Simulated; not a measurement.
# CH4NaO+: an energy map over angle H5–C1–H4 and angle H7–O2–C1

How does the energy of CH4NaO, SMILES C[OH+][Na], charge +1 change over two coordinates at once? A grid of runs gives the map.

Method: RKS PBE0-D4/def2-TZVP; program: unnamed code.

## (1) The system as given

SMILES `C[OH+][Na]`, 7 atoms, charge 1, spin multiplicity 1.

Atoms are counted from 1 here; the program's logs count them from 0.

Bond lengths: C1–O2 1.447 Å, C1–H4 1.109 Å, C1–H5 1.109 Å, C1–H6 1.107 Å, O2–Na3 2.194 Å, O2–H7 0.977 Å. Angles: O2–C1–H4 111.1°, O2–C1–H5 111.1°, O2–C1–H6 107.5°, H4–C1–H5 109.8°, H4–C1–H6 108.6°, H5–C1–H6 108.6°, C1–O2–Na3 129.1°, C1–O2–H7 107.5°, Na3–O2–H7 123.4°.

Geometry (Å):

| atom | x (Å) | y (Å) | z (Å) |
| --- | --- | --- | --- |
| C1 | -0.5878 | 0.3477 | -0.1869 |
| O2 | 0.6204 | -0.4346 | -0.0378 |
| Na3 | 1.8485 | -0.7584 | 1.7513 |
| H4 | -0.4449 | 1.1689 | -0.9186 |
| H5 | -1.4406 | -0.2891 | -0.4989 |
| H6 | -0.8218 | 0.7915 | 0.7997 |
| H7 | 0.8263 | -0.8259 | -0.9087 |

This geometry comes from a loose relaxation at PBE in a small basis, which is not shown.

## (2) Geometry optimisation

Input file input.yaml:

```yaml
crystal:
  periodic: [false, false, false]
  atoms:
    - { symbol: C, position_ang: [-0.587823, 0.347699, -0.186867] }
    - { symbol: O, position_ang: [0.620352, -0.434589, -0.037831] }
    - { symbol: Na, position_ang: [1.848481, -0.758445, 1.751262] }
    - { symbol: H, position_ang: [-0.444854, 1.168862, -0.91856] }
    - { symbol: H, position_ang: [-1.440626, -0.289071, -0.498915] }
    - { symbol: H, position_ang: [-0.821785, 0.791452, 0.799655] }
    - { symbol: H, position_ang: [0.826254, -0.825897, -0.908744] }
total_charge: 1
basis:
  gaussian: { orbitals: def2-TZVP }
hamiltonian:
  xc: pbe0
  dispersion: d4
output:
  forces: true
relax:
  f_tol: 0.003
  max_steps: 120
```

Command:

```bash
$ dft run input.yaml --threads 1 --pin off --max-ram 2560MiB --backend cpu --events-out ev --progress --plain --runs-dir out
```

The log of the run, cut to the lines that bear on the results:

```text
Warning: RAYON_NUM_THREADS=1 ignored (pool sized by the plan → 1); use --threads N
[...]
Functional definition: PBE0
[...]
793 factors; their error is unknown
[...]
mean field -7555.50974380 eV, -277.6598617763 hartree, gradient 6.3e-5 eV, S^2 0.000000; 0 other end points of the search recorded, 0 dependent functions left out
[...]
reference -7555.50978105 eV, -277.6598631451 hartree; 14, 14 occupied and 104, 104 virtual orbitals, 793 factors
relax step   1: F+E_penalty+E_count = -7555.56243051 eV  Δ(F+E_penalty+E_count) = +0.000e0 eV  max|allowed force component| = 7.282e-1 eV/Å  Δτ_max = 0.0000 Å  (27 SCF iters, accepted)
[...]
relax step   4: F+E_penalty+E_count = -7555.58677241 eV  Δ(F+E_penalty+E_count) = -1.409e-5 eV  max|allowed force component| = 6.802e-3 eV/Å  Δτ_max = 0.0010 Å  (31 SCF iters, accepted)
[...]
relax step   5: F+E_penalty+E_count = -7555.58677895 eV  Δ(F+E_penalty+E_count) = -6.540e-6 eV  max|allowed force component| = 1.517e-3 eV/Å  Δτ_max = 0.0016 Å  (31 SCF iters, accepted)
793 factors; their error is unknown
[...]
mean field -7555.53410120 eV, -277.6607568942 hartree, gradient 1.2e-5 eV, S^2 0.000000; 1 other end points of the search recorded, 0 dependent functions left out
[...]
reference -7555.53413836 eV, -277.6607582599 hartree; 14, 14 occupied and 104, 104 virtual orbitals, 793 factors
Total energy: -7555.58681611 eV, -277.6626941313 hartree
Atom 0 at    -0.588497     0.348523    -0.185605 Å, force     0.001296    -0.000744     0.000489 eV/Å
Atom 1 at     0.612677    -0.432270    -0.047988 Å, force    -0.000173    -0.000319    -0.001517 eV/Å
Atom 2 at     1.836893    -0.750840     1.750189 Å, force    -0.000362     0.000266     0.000066 eV/Å
Atom 3 at    -0.440603     1.153705    -0.906255 Å, force    -0.000578    -0.000500     0.000660 eV/Å
Atom 4 at    -1.422448    -0.283839    -0.492479 Å, force     0.000379     0.000900     0.000257 eV/Å
Atom 5 at    -0.811383     0.781205     0.788736 Å, force    -0.000046    -0.000255    -0.000996 eV/Å
Atom 6 at     0.813360    -0.816473    -0.906598 Å, force    -0.000515     0.000652     0.001042 eV/Å
Dipole moment:     0.738944    -0.311442     0.671422 e Å
```

Run time: 21 s. Hardware: 1 thread of Arm Neoverse V1, shared host; peak memory 0.19 GiB.

Relaxation path:

| step | energy from step 1 (eV) | largest force component (eV/Å) |
| --- | --- | --- |
| 1 | 0.0000 | 0.7282 |
| 2 | -0.0225 | 0.2098 |
| 3 | -0.0243 | 0.0160 |
| 4 | -0.0243 | 0.0068 |
| 5 | -0.0243 | 0.0015 |

Bond lengths before and after, largest changes first:

| bond | before (Å) | after (Å) | change (Å) |
| --- | --- | --- | --- |
| C1–H4 | 1.109 | 1.091 | -0.018 |
| C1–H5 | 1.109 | 1.091 | -0.018 |
| C1–H6 | 1.107 | 1.089 | -0.018 |
| O2–H7 | 0.977 | 0.962 | -0.015 |
| C1–O2 | 1.447 | 1.439 | -0.008 |
| O2–Na3 | 2.194 | 2.199 | +0.004 |

## (3) Plan of the scan

- angle H5–C1–H4: 15 values from 85.2 to 135.2 °
- angle H7–O2–C1: 15 values from 72.8 to 142.8 °

Nothing else is relaxed (all other coordinates rigid). Energies count from the relaxed molecule at the same level. Points are written as (first, second).

Below, 3 of the grid's runs; all are launched alike.

## (4) The run at (103.1°, 87.8°)

Input file input.yaml:

```yaml
crystal:
  periodic: [false, false, false]
  atoms:
    - { symbol: C, position_ang: [-0.588497, 0.348523, -0.185605] }
    - { symbol: O, position_ang: [0.612677, -0.43227, -0.047988] }
    - { symbol: Na, position_ang: [1.836893, -0.75084, 1.750189] }
    - { symbol: H, position_ang: [-0.440603, 1.153705, -0.906255] }
    - { symbol: H, position_ang: [-1.434585, -0.201348, -0.599493] }
    - { symbol: H, position_ang: [-0.811383, 0.781205, 0.788736] }
    - { symbol: H, position_ang: [0.535122, -0.648154, -0.982053] }
total_charge: 1
basis:
  gaussian: { orbitals: def2-TZVP }
hamiltonian:
  xc: pbe0
  dispersion: d4
output:
  forces: true
```

Command:

```bash
$ dft run input.yaml --threads 1 --pin off --max-ram 2560MiB --backend cpu --events-out ev --progress --plain --runs-dir out
```

The log of the run, cut to the lines that bear on the results:

```text
Warning: RAYON_NUM_THREADS=1 ignored (pool sized by the plan → 1); use --threads N
[...]
Functional definition: PBE0
[...]
793 factors; their error is unknown
[...]
mean field -7555.13625243 eV, -277.6461362214 hartree, gradient 6.7e-5 eV, S^2 0.000000; 0 other end points of the search recorded, 0 dependent functions left out
[...]
reference -7555.13628781 eV, -277.6461375217 hartree; 14, 14 occupied and 104, 104 virtual orbitals, 793 factors
Total energy: -7555.18899810 eV, -277.6480745892 hartree
Atom 0 at    -0.588497     0.348523    -0.185605 Å, force    -0.637509     1.358388     0.904244 eV/Å
Atom 1 at     0.612677    -0.432270    -0.047988 Å, force    -1.136399     0.157097    -1.217658 eV/Å
Atom 2 at     1.836893    -0.750840     1.750189 Å, force     0.023403    -0.043630    -0.080214 eV/Å
Atom 3 at    -0.440603     1.153705    -0.906255 Å, force     0.334426     0.274723     0.143768 eV/Å
Atom 4 at    -1.434585    -0.201348    -0.599493 Å, force     0.019260    -0.535435     0.473645 eV/Å
Atom 5 at    -0.811383     0.781205     0.788736 Å, force    -0.371662     0.013993    -0.116904 eV/Å
Atom 6 at     0.535122    -0.648154    -0.982053 Å, force     1.768481    -1.225136    -0.106882 eV/Å
Dipole moment:     0.674434    -0.265918     0.667317 e Å
```

Wall time 3 s (1 thread of Arm Neoverse V1, shared host); peak memory 0.18 GiB.

That is 38 kJ/mol from the zero.

## (5) Point (110.2°, 77.8°)

input.yaml: that of step 4 with these lines changed.

```diff
@@ -7,5 +7,5 @@
     - { symbol: H, position_ang: [-0.440603, 1.153705, -0.906255] }
-    - { symbol: H, position_ang: [-1.434585, -0.201348, -0.599493] }
+    - { symbol: H, position_ang: [-1.42253, -0.283496, -0.492961] }
     - { symbol: H, position_ang: [-0.811383, 0.781205, 0.788736] }
-    - { symbol: H, position_ang: [0.535122, -0.648154, -0.982053] }
+    - { symbol: H, position_ang: [0.397323, -0.552759, -0.977613] }
 total_charge: 1
```

Command:

```bash
$ dft run input.yaml --threads 1 --pin off --max-ram 2560MiB --backend cpu --events-out ev --progress --plain --runs-dir out
```

The log of the run, cut to the lines that bear on the results:

```text
Warning: RAYON_NUM_THREADS=1 ignored (pool sized by the plan → 1); use --threads N
[...]
Functional definition: PBE0
[...]
793 factors; their error is unknown
[...]
mean field -7554.73145924 eV, -277.6312603462 hartree, gradient 6.2e-5 eV, S^2 0.000000; 0 other end points of the search recorded, 0 dependent functions left out
[...]
reference -7554.73149430 eV, -277.6312616346 hartree; 14, 14 occupied and 104, 104 virtual orbitals, 793 factors
Total energy: -7554.78415888 eV, -277.6331970224 hartree
Atom 0 at    -0.588497     0.348523    -0.185605 Å, force    -1.271515     1.484641     2.130953 eV/Å
Atom 1 at     0.612677    -0.432270    -0.047988 Å, force    -0.945999     0.311831    -1.156924 eV/Å
Atom 2 at     1.836893    -0.750840     1.750189 Å, force     0.028870    -0.054133    -0.119483 eV/Å
Atom 3 at    -0.440603     1.153705    -0.906255 Å, force     0.030489     0.074882    -0.012411 eV/Å
Atom 4 at    -1.422530    -0.283496    -0.492961 Å, force    -0.056364    -0.054106     0.025375 eV/Å
Atom 5 at    -0.811383     0.781205     0.788736 Å, force    -0.346901     0.209276    -0.092707 eV/Å
Atom 6 at     0.397323    -0.552759    -0.977613 Å, force     2.561420    -1.972392    -0.774803 eV/Å
Dipole moment:     0.631613    -0.232900     0.689591 e Å
```

Run time: 3 s. Hardware: 1 thread of Arm Neoverse V1, shared host; peak memory 0.18 GiB.

On the map this point reads 77 kJ/mol.

## (6) Grid point (110.2°, 107.8°)

input.yaml: that of step 5 with these lines changed.

```diff
@@ -9,3 +9,3 @@
     - { symbol: H, position_ang: [-0.811383, 0.781205, 0.788736] }
-    - { symbol: H, position_ang: [0.397323, -0.552759, -0.977613] }
+    - { symbol: H, position_ang: [0.813532, -0.816567, -0.906516] }
 total_charge: 1
```

Command:

```bash
$ dft run input.yaml --threads 1 --pin off --max-ram 2560MiB --backend cpu --events-out ev --progress --plain --runs-dir out
```

The log of the run, cut to the lines that bear on the results:

```text
Warning: RAYON_NUM_THREADS=1 ignored (pool sized by the plan → 1); use --threads N
[...]
Functional definition: PBE0
[...]
793 factors; their error is unknown
[...]
mean field -7555.53410072 eV, -277.6607568765 hartree, gradient 6.3e-5 eV, S^2 0.000000; 0 other end points of the search recorded, 0 dependent functions left out
[...]
reference -7555.53413788 eV, -277.6607582422 hartree; 14, 14 occupied and 104, 104 virtual orbitals, 793 factors
Total energy: -7555.58681499 eV, -277.6626940901 hartree
Atom 0 at    -0.588497     0.348523    -0.185605 Å, force     0.001684     0.000893    -0.002585 eV/Å
Atom 1 at     0.612677    -0.432270    -0.047988 Å, force    -0.000849    -0.000863    -0.000718 eV/Å
Atom 2 at     1.836893    -0.750840     1.750189 Å, force    -0.000384     0.000285     0.000155 eV/Å
Atom 3 at    -0.440603     1.153705    -0.906255 Å, force     0.000693     0.000457     0.001287 eV/Å
Atom 4 at    -1.422530    -0.283496    -0.492961 Å, force     0.000915    -0.001048     0.002431 eV/Å
Atom 5 at    -0.811383     0.781205     0.788736 Å, force    -0.000602    -0.000935    -0.001196 eV/Å
Atom 6 at     0.813532    -0.816567    -0.906516 Å, force    -0.001457     0.001211     0.000627 eV/Å
Dipole moment:     0.738989    -0.311475     0.671400 e Å
```

Run time: 3 s. Hardware: 1 thread of Arm Neoverse V1, shared host; peak memory 0.18 GiB.

Energy on the map's scale: 0 kJ/mol.

## (7) Energy over the grid

225 points were computed. Energies in kJ/mol, from the relaxed molecule at the same level:

| angle H7–O2–C1 (°) ↓, angle H5–C1–H4 (°) → | 85.2 | 88.8 | 92.4 | 95.9 | 99.5 | 103.1 | 106.7 | 110.2 | 113.8 | 117.4 | 120.9 | 124.5 | 128.1 | 131.7 | 135.2 |
| --- | --- | --- | --- | --- | --- | --- | --- | --- | --- | --- | --- | --- | --- | --- | --- |
| 142.8 | 132 | 118 | 106 | 97 | 89 | 84 | 81 | 80 | 82 | 85 | 91 | 99 | 109 | 122 | 136 |
| 137.8 | 113 | 99 | 87 | 78 | 70 | 65 | 62 | 61 | 62 | 66 | 71 | 80 | 90 | 102 | 117 |
| 132.8 | 96 | 82 | 70 | 60 | 53 | 48 | 44 | 44 | 45 | 49 | 54 | 62 | 73 | 85 | 100 |
| 127.8 | 81 | 67 | 55 | 46 | 38 | 33 | 30 | 29 | 30 | 34 | 39 | 47 | 58 | 70 | 85 |
| 122.8 | 69 | 55 | 43 | 34 | 26 | 21 | 18 | 17 | 18 | 21 | 27 | 35 | 45 | 58 | 72 |
| 117.8 | 61 | 46 | 34 | 25 | 17 | 12 | 9 | 8 | 9 | 12 | 18 | 26 | 36 | 49 | 63 |
| 112.8 | 56 | 41 | 29 | 19 | 12 | 6 | 3 | 2 | 3 | 7 | 12 | 20 | 30 | 43 | 57 |
| 107.8 | 54 | 40 | 27 | 18 | 10 | 4 | 1 | 0 | 1 | 4 | 10 | 18 | 28 | 40 | 55 |
| 102.8 | 57 | 42 | 30 | 20 | 12 | 7 | 3 | 2 | 3 | 6 | 12 | 20 | 30 | 42 | 56 |
| 97.8 | 63 | 49 | 36 | 26 | 18 | 13 | 9 | 8 | 9 | 12 | 18 | 26 | 36 | 48 | 62 |
| 92.8 | 74 | 59 | 47 | 37 | 29 | 23 | 20 | 19 | 20 | 23 | 28 | 36 | 46 | 58 | 72 |
| 87.8 | 89 | 75 | 62 | 52 | 44 | 38 | 35 | 34 | 34 | 38 | 43 | 51 | 61 | 73 | 87 |
| 82.8 | 109 | 95 | 82 | 72 | 64 | 58 | 54 | 53 | 54 | 57 | 62 | 70 | 80 | 92 | 106 |
| 77.8 | 134 | 119 | 107 | 96 | 88 | 82 | 79 | 77 | 78 | 81 | 87 | 94 | 104 | 116 | 130 |
| 72.8 | 163 | 148 | 136 | 126 | 118 | 112 | 108 | 107 | 107 | 111 | 116 | 123 | 133 | 145 | 159 |

On the same grid, largest force on an atom (eV/Å):

```csv
"angle H7–O2–C1 (°) ↓, angle H5–C1–H4 (°) →",85.2,88.8,92.4,95.9,99.5,103.1,106.7,110.2,113.8,117.4,120.9,124.5,128.1,131.7,135.2
142.8,2.79,2.67,2.74,2.80,2.87,2.94,3.01,3.09,3.18,3.28,3.38,3.49,3.62,3.75,3.90
137.8,2.74,2.59,2.46,2.52,2.59,2.66,2.74,2.82,2.92,3.02,3.12,3.24,3.38,3.52,3.67
132.8,2.66,2.50,2.31,2.15,2.22,2.30,2.38,2.46,2.56,2.67,2.78,2.91,3.05,3.20,3.37
127.8,2.55,2.38,2.18,1.97,1.79,1.86,1.94,2.03,2.13,2.24,2.36,2.50,2.65,2.82,3.00
122.8,2.42,2.24,2.03,1.80,1.55,1.38,1.46,1.55,1.65,1.77,1.90,2.05,2.21,2.39,2.59
117.8,2.34,2.09,1.86,1.62,1.35,1.08,0.95,1.03,1.14,1.27,1.41,1.57,1.76,2.10,2.44
112.8,2.36,2.02,1.70,1.44,1.16,0.86,0.56,0.51,0.63,0.77,1.03,1.38,1.74,2.09,2.44
107.8,2.37,2.03,1.69,1.36,1.02,0.68,0.34,0.00,0.35,0.71,1.05,1.39,1.73,2.08,2.43
102.8,2.38,2.04,1.70,1.37,1.03,0.71,0.59,0.50,0.60,0.92,1.24,1.58,1.91,2.23,2.52
97.8,2.40,2.06,1.72,1.38,1.22,1.11,1.03,1.03,1.02,1.24,1.53,1.85,2.17,2.48,2.76
92.8,2.41,2.07,1.83,1.65,1.60,1.59,1.58,1.57,1.57,1.64,1.90,2.19,2.49,2.78,3.06
87.8,2.53,2.35,2.18,2.17,2.16,2.15,2.15,2.14,2.14,2.13,2.33,2.59,2.87,3.14,3.41
82.8,2.90,2.77,2.76,2.75,2.74,2.74,2.73,2.73,2.72,2.71,2.81,3.05,3.30,3.56,3.81
77.8,3.37,3.36,3.35,3.35,3.34,3.33,3.33,3.32,3.32,3.32,3.33,3.55,3.78,4.02,4.25
72.8,3.99,3.98,3.98,3.97,3.96,3.96,3.95,3.95,3.94,3.94,3.94,4.09,4.31,4.53,4.74
```

## (8) What came out

| quantity | value |
| --- | --- |
| lowest point | (110.2°, 107.8°), 0 kJ/mol |
| highest computed point | (85.2°, 72.8°), 163 kJ/mol above the lowest |
| largest force on an atom (eV/Å) | 0.00 at (110.2°, 107.8°) to 4.74 at (135.2°, 72.8°); 0.00 at the lowest point |
| time for the whole task | 12 min on 1 thread, shared host |

What this shows: The lowest computed point is at (110.2°, 107.8°), 0 kJ/mol from the relaxed molecule at the same level. It is the only kind of minimum in the scanned range. The highest computed point, (85.2°, 72.8°), lies 163 kJ/mol above the lowest. Round the minimum the two coordinates are nearly uncoupled.
